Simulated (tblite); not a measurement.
C₄H₁₀S₂ (charge +1 and doublet state).
SMILES with atom numbers: `[CH3:1][CH2:2][CH2:3][S+:4][S:5][CH3:6]` (hydrogens: H7, H8, H9 on C1; H10, H11 on C2; H12, H13 on C3; H14, H15, H16 on C6)

The geometry is computed with GFN2-xTB (gas phase). This method treats the open shell by occupation alone, without spin polarisation.

Q: Give the optimised bond lengths and angles.

A: 
```
                  bond  length (Å)
                 C1–C2       1.521
                 C2–C3       1.524
                 C3–S4       1.819
                 S4–S5       2.019
                 S5–C6       1.802
   C1–H7, C1–H8, C1–H9       1.088
        C2–H10, C2–H11       1.092
        C3–H12, C3–H13       1.090
C6–H14, C6–H15, C6–H16       1.087
```

Bonds in one row agree within 0.01 Å and their mean is given. A selection of angles:
```
     angle  degrees
  C2–C1–H7    110.9
  C2–C1–H9    110.0
  H7–C1–H8    108.3
  C1–C2–C3    112.1
 C1–C2–H10    110.5
 C1–C2–H11    109.5
 C3–C2–H10    109.7
 C3–C2–H11    107.3
H10–C2–H11    107.6
  C2–C3–S4    112.9
 C2–C3–H12    111.8
 S4–C3–H12    107.7
 S4–C3–H13    103.9
H12–C3–H13    109.3
  C3–S4–S5    101.1
  S4–S5–C6    101.3
 S5–C6–H14    110.1
 S5–C6–H15    106.3
H14–C6–H15    109.7
```

Torsions: C1–C2–C3–S4 -62° (synclinal); C2–C3–S4–S5 -66° (synclinal); C3–S4–S5–C6 179° (antiperiplanar). The mirror-image conformer, all signs reversed, is as good.

S4 (sulfur bonded to C and S) is bent (angle 101.1°). Of the pairs four or more bonds apart, S4···H8 is among the closest relative to their van der Waals radii: 2.83 Å, 94 % of the sum of Bondi's values.

Point group: C1 (no symmetry element, even within 0.4 Å). Its GFN2-xTB frequencies are all real (lowest 45 cm⁻¹).

Wall times with 16 atoms in the input: GFN2-xTB harmonic vibrations run, 0.39 s; GFN2-xTB geometry optimisation, 0.67 s. They ran on one thread of Intel Xeon 6975P-C. This isn't a like-for-like benchmark. The hosts were shared with other jobs, which can slow a run.
